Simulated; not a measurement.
Input (HF/6-31G*):

Input:
```yaml
crystal:
  periodic: [false, false, false]
  atoms:
    - {symbol: C, position_ang: [0.03750969, -0.74746881, -0.77602262]}
    - {symbol: S, position_ang: [-0.05063529, -0.04579826, 0.82211055]}
    - {symbol: C, position_ang: [-0.02079339, 0.70202081, -0.85287278]}
    - {symbol: H, position_ang: [0.79289217, -1.42045595, -1.13084474]}
    - {symbol: H, position_ang: [0.86398204, 1.26251362, -1.10364029]}
    - {symbol: H, position_ang: [-0.94700743, 1.16340245, -1.14591151]}
basis:
  gaussian:
    orbitals: 6-31G*
hamiltonian:
  xc: {name: HF}
magnetization: {spin_polarized: true, initial_magnetization: 1}
phonons: {temperatures: {t_min: 298.15, t_max: 298.15, t_step: 100}}
```

Output:

```
Functional definition: HF
integrals: 0.01 GiB planned
606 factors; integrals over basis functions are off by at most 3.4e-4 eV
mean field: 0.15 GiB planned
mean field evaluation 1: about -12921.5278 eV, gradient 1.2e1 eV
mean field evaluation 2: about -12921.5939 eV, gradient 1.2e1 eV
mean field evaluation 4: about -12922.8271 eV, gradient 1.8e0 eV
mean field evaluation 8: about -12922.9209 eV, gradient 2.3e-1 eV
mean field -12922.92300365 eV, -474.9086609125 hartree, gradient 5.9e-5 eV, S^2 0.767033; 0 other end points of the search recorded, 0 dependent functions left out
the calculation of the forces begins
reference -12922.92300365 eV, -474.9086609125 hartree; 16, 15 occupied and 39, 40 virtual orbitals, 606 factors
these checks for a lower state are left out or cut short: stability, starts, cluster_reference, orbital_swaps, neighbouring_geometries, increment
integrals: 0.01 GiB planned
606 factors; integrals over basis functions are off by at most 3.4e-4 eV
mean field: 0.15 GiB planned
mean field evaluation 16: about -12922.9229 eV, gradient 7.2e-5 eV
mean field -12922.92291719 eV, -474.9086577351 hartree, gradient 2.6e-6 eV, S^2 0.767044; 0 other end points of the search recorded, 0 dependent functions left out
the calculation of the forces begins
reference -12922.92291719 eV, -474.9086577351 hartree; 16, 15 occupied and 39, 40 virtual orbitals, 606 factors
these checks for a lower state are left out or cut short: stability, starts, cluster_reference, orbital_swaps, neighbouring_geometries, increment
integrals: 0.01 GiB planned
606 factors; integrals over basis functions are off by at most 3.4e-4 eV
mean field: 0.15 GiB planned
mean field -12922.92290857 eV, -474.9086574182 hartree, gradient 2.8e-6 eV, S^2 0.767023; 0 other end points of the search recorded, 0 dependent functions left out
the calculation of the forces begins
reference -12922.92290857 eV, -474.9086574182 hartree; 16, 15 occupied and 39, 40 virtual orbitals, 606 factors
these checks for a lower state are left out or cut short: stability, starts, cluster_reference, orbital_swaps, neighbouring_geometries, increment
integrals: 0.01 GiB planned
606 factors; integrals over basis functions are off by at most 3.4e-4 eV
mean field: 0.15 GiB planned
mean field -12922.92282549 eV, -474.9086543649 hartree, gradient 3.0e-6 eV, S^2 0.767003; 0 other end points of the search recorded, 0 dependent functions left out
the calculation of the forces begins
reference -12922.92282549 eV, -474.9086543649 hartree; 16, 15 occupied and 39, 40 virtual orbitals, 606 factors
these checks for a lower state are left out or cut short: stability, starts, cluster_reference, orbital_swaps, neighbouring_geometries, increment
integrals: 0.01 GiB planned
606 factors; integrals over basis functions are off by at most 3.4e-4 eV
mean field: 0.15 GiB planned
mean field evaluation 32: about -12922.8465 eV, gradient 2.7e-1 eV
mean field -12922.92282916 eV, -474.9086545001 hartree, gradient 2.9e-6 eV, S^2 0.767065; 0 other end points of the search recorded, 0 dependent functions left out
the calculation of the forces begins
reference -12922.92282916 eV, -474.9086545001 hartree; 16, 15 occupied and 39, 40 virtual orbitals, 606 factors
these checks for a lower state are left out or cut short: stability, starts, cluster_reference, orbital_swaps, neighbouring_geometries, increment
integrals: 0.01 GiB planned
606 factors; integrals over basis functions are off by at most 3.4e-4 eV
mean field: 0.15 GiB planned
mean field -12922.92292233 eV, -474.9086579239 hartree, gradient 2.8e-6 eV, S^2 0.767004; 0 other end points of the search recorded, 0 dependent functions left out
the calculation of the forces begins
reference -12922.92292233 eV, -474.9086579239 hartree; 16, 15 occupied and 39, 40 virtual orbitals, 606 factors
these checks for a lower state are left out or cut short: stability, starts, cluster_reference, orbital_swaps, neighbouring_geometries, increment
integrals: 0.01 GiB planned
606 factors; integrals over basis functions are off by at most 3.4e-4 eV
mean field: 0.15 GiB planned
mean field -12922.92292112 eV, -474.9086578796 hartree, gradient 2.4e-6 eV, S^2 0.767064; 0 other end points of the search recorded, 0 dependent functions left out
the calculation of the forces begins
reference -12922.92292112 eV, -474.9086578796 hartree; 16, 15 occupied and 39, 40 virtual orbitals, 606 factors
these checks for a lower state are left out or cut short: stability, starts, cluster_reference, orbital_swaps, neighbouring_geometries, increment
integrals: 0.01 GiB planned
606 factors; integrals over basis functions are off by at most 3.4e-4 eV
mean field: 0.15 GiB planned
mean field -12922.92299016 eV, -474.9086604167 hartree, gradient 2.3e-6 eV, S^2 0.767011; 0 other end points of the search recorded, 0 dependent functions left out
[...]
mean field: 0.15 GiB planned
mean field -12922.92298024 eV, -474.9086600520 hartree, gradient 2.6e-6 eV, S^2 0.767041; 0 other end points of the search recorded, 0 dependent functions left out
the calculation of the forces begins
reference -12922.92298024 eV, -474.9086600520 hartree; 16, 15 occupied and 39, 40 virtual orbitals, 606 factors
these checks for a lower state are left out or cut short: stability, starts, cluster_reference, orbital_swaps, neighbouring_geometries, increment
integrals: 0.01 GiB planned
606 factors; integrals over basis functions are off by at most 3.4e-4 eV
mean field: 0.15 GiB planned
mean field evaluation 160: about -12922.9229 eV, gradient 1.8e-5 eV
mean field -12922.92291606 eV, -474.9086576933 hartree, gradient 2.6e-6 eV, S^2 0.767035; 0 other end points of the search recorded, 0 dependent functions left out
the calculation of the forces begins
reference -12922.92291606 eV, -474.9086576933 hartree; 16, 15 occupied and 39, 40 virtual orbitals, 606 factors
these checks for a lower state are left out or cut short: stability, starts, cluster_reference, orbital_swaps, neighbouring_geometries, increment
integrals: 0.01 GiB planned
606 factors; integrals over basis functions are off by at most 3.4e-4 eV
mean field: 0.15 GiB planned
mean field -12922.92291486 eV, -474.9086576493 hartree, gradient 2.6e-6 eV, S^2 0.767031; 0 other end points of the search recorded, 0 dependent functions left out
the calculation of the forces begins
reference -12922.92291486 eV, -474.9086576493 hartree; 16, 15 occupied and 39, 40 virtual orbitals, 606 factors
these checks for a lower state are left out or cut short: stability, starts, cluster_reference, orbital_swaps, neighbouring_geometries, increment
integrals: 0.01 GiB planned
606 factors; integrals over basis functions are off by at most 3.4e-4 eV
mean field: 0.15 GiB planned
mean field -12922.92295472 eV, -474.9086591141 hartree, gradient 2.3e-6 eV, S^2 0.767043; 0 other end points of the search recorded, 0 dependent functions left out
the calculation of the forces begins
reference -12922.92295472 eV, -474.9086591141 hartree; 16, 15 occupied and 39, 40 virtual orbitals, 606 factors
these checks for a lower state are left out or cut short: stability, starts, cluster_reference, orbital_swaps, neighbouring_geometries, increment
integrals: 0.01 GiB planned
606 factors; integrals over basis functions are off by at most 3.4e-4 eV
mean field: 0.15 GiB planned
mean field -12922.92296359 eV, -474.9086594401 hartree, gradient 2.3e-6 eV, S^2 0.767023; 0 other end points of the search recorded, 0 dependent functions left out
the calculation of the forces begins
reference -12922.92296359 eV, -474.9086594401 hartree; 16, 15 occupied and 39, 40 virtual orbitals, 606 factors
these checks for a lower state are left out or cut short: stability, starts, cluster_reference, orbital_swaps, neighbouring_geometries, increment
integrals: 0.01 GiB planned
606 factors; integrals over basis functions are off by at most 3.4e-4 eV
mean field: 0.15 GiB planned
mean field -12922.92298200 eV, -474.9086601168 hartree, gradient 2.4e-6 eV, S^2 0.767018; 0 other end points of the search recorded, 0 dependent functions left out
the calculation of the forces begins
reference -12922.92298200 eV, -474.9086601168 hartree; 16, 15 occupied and 39, 40 virtual orbitals, 606 factors
these checks for a lower state are left out or cut short: stability, starts, cluster_reference, orbital_swaps, neighbouring_geometries, increment
integrals: 0.01 GiB planned
606 factors; integrals over basis functions are off by at most 3.4e-4 eV
mean field: 0.15 GiB planned
mean field evaluation 192: about -12922.9230 eV, gradient 2.5e-6 eV
mean field -12922.92298731 eV, -474.9086603117 hartree, gradient 2.5e-6 eV, S^2 0.767048; 0 other end points of the search recorded, 0 dependent functions left out
the calculation of the forces begins
reference -12922.92298731 eV, -474.9086603117 hartree; 16, 15 occupied and 39, 40 virtual orbitals, 606 factors
these checks for a lower state are left out or cut short: stability, starts, cluster_reference, orbital_swaps, neighbouring_geometries, increment
integrals: 0.01 GiB planned
606 factors; integrals over basis functions are off by at most 3.4e-4 eV
mean field: 0.15 GiB planned
mean field -12922.92290808 eV, -474.9086574003 hartree, gradient 2.1e-6 eV, S^2 0.767029; 0 other end points of the search recorded, 0 dependent functions left out
the calculation of the forces begins
reference -12922.92290808 eV, -474.9086574003 hartree; 16, 15 occupied and 39, 40 virtual orbitals, 606 factors
these checks for a lower state are left out or cut short: stability, starts, cluster_reference, orbital_swaps, neighbouring_geometries, increment
integrals: 0.01 GiB planned
606 factors; integrals over basis functions are off by at most 3.4e-4 eV
mean field: 0.15 GiB planned
mean field -12922.92290744 eV, -474.9086573766 hartree, gradient 2.0e-6 eV, S^2 0.767037; 0 other end points of the search recorded, 0 dependent functions left out
the calculation of the forces begins
reference -12922.92290744 eV, -474.9086573766 hartree; 16, 15 occupied and 39, 40 virtual orbitals, 606 factors
these checks for a lower state are left out or cut short: stability, starts, cluster_reference, orbital_swaps, neighbouring_geometries, increment
integrals: 0.01 GiB planned
606 factors; integrals over basis functions are off by at most 3.4e-4 eV
mean field: 0.15 GiB planned
mean field -12922.92296965 eV, -474.9086596629 hartree, gradient 2.4e-6 eV, S^2 0.767036; 0 other end points of the search recorded, 0 dependent functions left out
the calculation of the forces begins
reference -12922.92296965 eV, -474.9086596629 hartree; 16, 15 occupied and 39, 40 virtual orbitals, 606 factors
these checks for a lower state are left out or cut short: stability, starts, cluster_reference, orbital_swaps, neighbouring_geometries, increment
integrals: 0.01 GiB planned
606 factors; integrals over basis functions are off by at most 3.4e-4 eV
mean field: 0.15 GiB planned
mean field -12922.92296507 eV, -474.9086594946 hartree, gradient 2.3e-6 eV, S^2 0.767030; 0 other end points of the search recorded, 0 dependent functions left out
the calculation of the forces begins
reference -12922.92296507 eV, -474.9086594946 hartree; 16, 15 occupied and 39, 40 virtual orbitals, 606 factors
these checks for a lower state are left out or cut short: stability, starts, cluster_reference, orbital_swaps, neighbouring_geometries, increment
integrals: 0.01 GiB planned
606 factors; integrals over basis functions are off by at most 3.4e-4 eV
mean field: 0.15 GiB planned
mean field -12922.92298564 eV, -474.9086602504 hartree, gradient 2.0e-6 eV, S^2 0.767046; 0 other end points of the search recorded, 0 dependent functions left out
the calculation of the forces begins
reference -12922.92298564 eV, -474.9086602504 hartree; 16, 15 occupied and 39, 40 virtual orbitals, 606 factors
these checks for a lower state are left out or cut short: stability, starts, cluster_reference, orbital_swaps, neighbouring_geometries, increment
integrals: 0.01 GiB planned
606 factors; integrals over basis functions are off by at most 3.4e-4 eV
mean field: 0.15 GiB planned
mean field evaluation 224: about -12922.8467 eV, gradient 2.4e-1 eV
mean field -12922.92297971 eV, -474.9086600324 hartree, gradient 2.0e-6 eV, S^2 0.767020; 0 other end points of the search recorded, 0 dependent functions left out
the calculation of the forces begins
reference -12922.92297971 eV, -474.9086600324 hartree; 16, 15 occupied and 39, 40 virtual orbitals, 606 factors
Total energy: -12922.92300365 eV, -474.9086609125 hartree
Atom 0 at     0.037510    -0.747469    -0.776023 Å, force     0.001765    -0.000610     0.000313 eV/Å
Atom 1 at    -0.050635    -0.045798     0.822111 Å, force    -0.001248    -0.000172     0.000139 eV/Å
Atom 2 at    -0.020793     0.702021    -0.852873 Å, force    -0.001581     0.002125    -0.000269 eV/Å
Atom 3 at     0.792892    -1.420456    -1.130845 Å, force     0.000671    -0.000488    -0.000280 eV/Å
Atom 4 at     0.863982     1.262514    -1.103640 Å, force     0.000130    -0.001779    -0.001075 eV/Å
Atom 5 at    -0.947007     1.163402    -1.145912 Å, force     0.000262     0.000923     0.001172 eV/Å
Dipole moment:     0.129016     0.090048    -0.376321 e Å
Vibrations: 660.28 775.92 825.89 1006.96 1046.03 1172.05 1202.14 1274.87 1630.82 3309.14 3396.19 3409.64 cm⁻¹, zero-point energy 1.221860 eV
```

The blocks after the first are displaced geometries, from whose forces the wavenumbers follow.
